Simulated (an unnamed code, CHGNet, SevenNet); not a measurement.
# K₃Sb (P6₃/mmc, No. 194): equilibrium lattice constant a by level of theory

No measured value is used here.

```
level (code)               value (Å)
------------------------  ----------
CHGNet 0.3.0 (CHGNet)          6.085
SevenNet-0 (SevenNet)     (withheld)
SevenNet-l3i5 (SevenNet)       6.121
LDA (unnamed code)                   5.884
PBE (unnamed code)                   6.123
PBEsol (unnamed code)                6.016
PBE-D3(BJ) (unnamed code)            6.001
PBE-D4 (unnamed code)           (withheld)
r²SCAN (unnamed code)                6.072
r²SCAN-D4 (unnamed code)        (withheld)
r²SCAN+rVV10 (unnamed code)          6.027
```

**Question.** Complete the blanks.

**Answer.** 
- SevenNet-0 (SevenNet), value (Å): 6.099
- PBE-D4 (unnamed code), value (Å): 6.064
- r²SCAN-D4 (unnamed code), value (Å): 6.053

The unnamed code's density-functional and Hartree–Fock values are scalar-relativistic unless marked +SOC, with PAW data made under PBE.

Machine-learned potentials (CHGNet 0.3.0, SevenNet-0, SevenNet-l3i5) are trained on DFT data, which may include these solids.
